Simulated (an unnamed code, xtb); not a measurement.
Species: CH3NO, charge 0, multiplicity 3. SMILES of the parent species: O=CN
Structure (B3LYP-D3(BJ)/def2-TZVP (unnamed code) minimum search):
```xyz
6

N     -1.0367     0.2181    -0.2196
C      0.3781     0.4532    -0.1840
O      0.8638    -0.5720     0.4852
H     -1.3470    -0.5330    -0.8361
H     -1.4231     0.0917     0.7090
H      0.8477     0.7720    -1.1136
```
Charge 0, spin multiplicity 3.

Harmonic wavenumbers from GFN2-xTB (xtb, at its own minimum), cm⁻¹: 157, 422, 634, 908, 999, 1017, 1129, 1386, 1473, 2536, 3364, 3417.

**Question.** Give the harmonic wavenumbers at B3LYP-D3(BJ)/def2-TZVP (unnamed code, finite differences of forces, unscaled).

**Answer.** 285, 453, 729, 810, 1011, 1137, 1232, 1301, 1634, 3088, 3399, 3550 cm⁻¹. Zero-point energy 26.6 kcal/mol.

**Question.** From these and the geometry, give the ideal-gas thermochemistry at 298.15 K and 1 atm (rigid rotor, harmonic oscillator).

**Answer.** Point group C1, rotational symmetry number 1. Rotational constants 45.06, 12.56, 10.51 GHz. S(trans) 37.34, S(rot) 21.52, S(vib) 2.98, S(elec, spin only) 2.18, S 64.0 cal/(mol K). H(298) - H(0) 2.97 kcal/mol; G - E(el) 10.5 kcal/mol.
